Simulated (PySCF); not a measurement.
One formula, C4H5NO, several structures.

PySCF, CAM-B3LYP/def2-SVPD, density fitting, gas phase; each molecule at its own GFN2-xTB geometry, one conformer. Singlet excitations by full TDDFT with frozen cores and triplets by Tamm–Dancoff TDDFT. 

Torsions of the conformers computed, which needn't be the lowest (atom-mapped SMILES):
- `[CH3:1][C@H:2]([C:3]#[N:4])[CH:5]=[O:6]`: C1–C2–C5–O6 -128°
- `[NH2:1][c:2]1[cH:3][cH:4][o:5][cH:6]1`: H–N1–C2–C3 -161°, H–N1–C2–C3 -30°
- `[N:1]#[C:2][CH2:3][C@@H:4]1[CH2:5][O:6]1`: C2–C3–C4–C5 -85°

Reference: `C[C@@]1(C#N)CO1`, with HOMO energy -10.34 eV, LUMO energy 1.06 eV, lowest singlet excitation 7.36 eV, lowest triplet excitation 6.17 eV, mean polarisability 52.4 au and dipole moment 4.00 D.

Changes against it:

```csv
molecule,Δ electronic energy (kcal/mol),Δ HOMO energy (eV),Δ LUMO energy (eV),Δ lowest singlet excitation (eV),Δ lowest triplet excitation (eV),Δ mean polarisability (au),Δ dipole moment (D)
Nc1ccoc1,-24.6,+3.24,+0.31,-1.98,-2.37,+3.5,-2.17
N#CC1COC1,-1.3,+0.86,-0.14,-0.37,+0.22,-0.9,-0.92
Cc1ccno1,-9.2,+1.58,-0.28,-0.90,-1.93,+1.9,-0.62
N#CC[C@@H]1CO1,-0.4,+0.28,-0.01,+0.46,+0.34,-0.7,-1.87
```

Rows whose labels were lost:

| row | Δ electronic energy (kcal/mol) | Δ HOMO energy (eV) | Δ LUMO energy (eV) | Δ lowest singlet excitation (eV) | Δ lowest triplet excitation (eV) | Δ mean polarisability (au) | Δ dipole moment (D) |
| --- | --- | --- | --- | --- | --- | --- | --- |
| P | -19.6 | +0.59 | -1.57 | -3.09 | -2.51 | +1.0 | -0.22 |
| Q | -8.3 | +1.25 | -0.27 | -0.77 | -1.77 | +1.5 | -0.90 |

**Question.** Which row belongs to which of `Cc1ccon1` and `C[C@H](C#N)C=O`?

**Answer.** P = `C[C@H](C#N)C=O` and Q = `Cc1ccon1`. P and Q are told apart most clearly by the lowest singlet excitation (-3.09 against -0.77 eV); Q comes close to the labelled row of `Cc1ccno1` in every column.

**Question.** Which row has the smallest HOMO–LUMO gap and which the largest, and does the HOMO or the LUMO shift more there?

**Answer.** Smallest, counted from the reference: `Nc1ccoc1`, -2.93 eV (HOMO +3.24, LUMO +0.31), the larger shift being that of the HOMO. Largest: `N#CC[C@@H]1CO1`, -0.29 eV (HOMO +0.28, LUMO -0.01), the larger shift being that of the HOMO. The gap of the reference itself lies above all of them.

Time and hardware: 7 timed runs behind this (TDDFT CAM-B3LYP/def2-SVPD; inputs of 11 atoms) took 18 to 36 s of wall time each (median 22 s), on one thread of Intel Xeon Platinum 8375C (where recorded). Some hosts were shared with other jobs, which can slow a run.
